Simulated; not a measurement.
# C4H12N2: the cost of one run

Program: an electronic-structure code, Gaussian basis. Level of theory: the settings change from run to run. These are calculated values, not measurements.

1 further run of the same task is left out (it didn't finish). Runs told in other sessions of the task aren't counted.

## Step 1: The geometry

The geometry comes from an earlier relaxation with PBE0-D4 in a triple-zeta def2 set; it is a stationary point, not always the lowest conformer.

SMILES `CN(C)N(C)C`, 18 atoms, charge 0, spin multiplicity 1.

Atoms are counted from 1 here; the program's logs count them from 0.

Bond lengths: C1–N2 1.448 Å, C1–H7 1.092 Å, C1–H8 1.103 Å, C1–H9 1.092 Å, N2–C3 1.441 Å, N2–N4 1.414 Å, C3–H10 1.090 Å, C3–H11 1.104 Å, C3–H12 1.093 Å, N4–C5 1.448 Å, N4–C6 1.441 Å, C5–H13 1.092 Å, C5–H14 1.103 Å, C5–H15 1.092 Å, C6–H16 1.093 Å, C6–H17 1.090 Å, C6–H18 1.104 Å. Angles: N2–C1–H7 110.1°, N2–C1–H8 113.8°, N2–C1–H9 108.7°, H7–C1–H8 108.5°, H7–C1–H9 107.7°, H8–C1–H9 107.8°, C1–N2–C3 112.4°, C1–N2–N4 115.3°, C3–N2–N4 110.7°, N2–C3–H10 109.1°, N2–C3–H11 113.7°, N2–C3–H12 109.0°, H10–C3–H11 108.5°, H10–C3–H12 109.0°, H11–C3–H12 107.5°, N2–N4–C5 115.3°, N2–N4–C6 110.7°, C5–N4–C6 112.4° and more.

## Step 2: wB97/6-31++G**

Options: atoms shaken by 0.15 Å.

The input, in.yaml:

```yaml
crystal:
  periodic: [false, false, false]
  atoms:
    - {symbol: C, position_ang: [0.077355, -1.519063, 0.470539]}
    - {symbol: N, position_ang: [0.853808, -0.352096, 0.559749]}
    - {symbol: C, position_ang: [2.123367, -0.173625, 0.103037]}
    - {symbol: N, position_ang: [-0.288790, 0.649149, 0.097303]}
    - {symbol: C, position_ang: [-0.626060, 0.593062, -1.248728]}
    - {symbol: C, position_ang: [-1.013006, 1.172296, 0.789090]}
    - {symbol: H, position_ang: [-0.906662, -1.691930, 0.779467]}
    - {symbol: H, position_ang: [0.199911, -1.814264, -0.950040]}
    - {symbol: H, position_ang: [0.635684, -2.268437, 0.752733]}
    - {symbol: H, position_ang: [2.401844, 1.166482, 0.539575]}
    - {symbol: H, position_ang: [2.256727, 0.135298, -0.937396]}
    - {symbol: H, position_ang: [2.563236, -0.820496, 0.603122]}
    - {symbol: H, position_ang: [0.009645, 0.747782, -2.097572]}
    - {symbol: H, position_ang: [-1.267495, -0.131482, -1.681846]}
    - {symbol: H, position_ang: [-1.441018, 1.528254, -1.591304]}
    - {symbol: H, position_ang: [-1.751261, 1.913655, 0.669660]}
    - {symbol: H, position_ang: [-0.748298, 0.897750, 2.114980]}
    - {symbol: H, position_ang: [-1.870468, -0.117054, 1.094168]}
basis:
  gaussian: {orbitals: "6-31++G**"}
hamiltonian: {xc: {name: wB97}}
output: {forces: true}
```

Launch:

```bash
> dft run in.yaml --threads 4 --pin off --events-out ev --progress --plain --max-ram 11315MiB
```

Q: Estimate wall time and peak memory on 4 threads of Arm Neoverse V1, shared host.

About 9.5 s, with a peak of 0.47 GiB.
